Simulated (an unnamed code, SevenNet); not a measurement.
Voigt–Reuss–Hill shear modulus (GPa) of 36 elemental solids other than molecular ones, computed with the machine-learned potential SevenNet-l3i5 (trained on PBE and PBE+U data) and with PBE (plane waves, PAW; the unnamed code). The set holds measured phases with no doubt noted on the run or the magnetic state but for the caveats below. 7 more of the class have both values but aren't in it, for one of these reasons: built or high-temperature cells, doubts on the run or the magnetic state, unlike cells, values of zero, layered or molecular crystals. Solids without a value at one level (not run, failed, or a magnetic order lost), or held back for tests, aren't counted.

Every twentieth of the way through the set, in order of the shift (worked out from unrounded values):

```tsv
solid	SevenNet-l3i5	PBE	shift (%)
bcc Ba	10.3	5.76	-44
white tin (β-Sn)	11.5	9.64	-16.1
fcc Pt	56.9	53.6	-5.8
hcp Sc	33.0	32.1	-2.8
fcc Ca	7.18	8.54	+19.0
diamond-structure Si	48.1	62.3	+29
fcc Cu	40.2	52.4	+30
fcc Al	17.6	24.3	+38
bcc Fe	55.2	86.9	+57
fcc Ir	123	221	+80
hcp Mg	10.8	20.1	+86
hcp Y	14.2	26.5	+87
hcp Hf	25.5	56.2	+120
hcp Os	114	263	+131
hcp Ru	84.8	197	+132
body-centred tetragonal In	2.04	5.00	+144
hcp Be	61.2	162	+165
double-hcp La	6.25	17.0	+172
α-phase Ga	9.95	30.1	+202
hcp Cd	4.48	13.6	+204
hcp Tl	0.95	4.74	+398
```

The shift from SevenNet-l3i5 to PBE has a median of +84 %, and eight in ten lie between -10.6 % and +190 %; PBE is the larger in 30 of 36. Each level is at its own cell, so the shift holds the change of volume too.

The unnamed code's runs of these crystals have no spin polarisation, but for bcc Fe, hcp Co, fcc Ni.

Density-functional runs with spin start from parallel moments for bcc Fe, parallel moments for hcp Co, parallel moments for fcc Ni.

Spin–orbit coupling is left out, also for the solids with elements from indium on (body-centred tetragonal In, fcc Pt, hcp Os, bcc Ba, white tin (β-Sn), double-hcp La, hcp Tl, fcc Ir, hcp Re, hcp Hf and 3 more); its size isn't shown.

Each level is taken at its own relaxed cell. The unnamed code's density-functional and Hartree–Fock values are scalar-relativistic unless marked +SOC, with PAW data made under PBE.
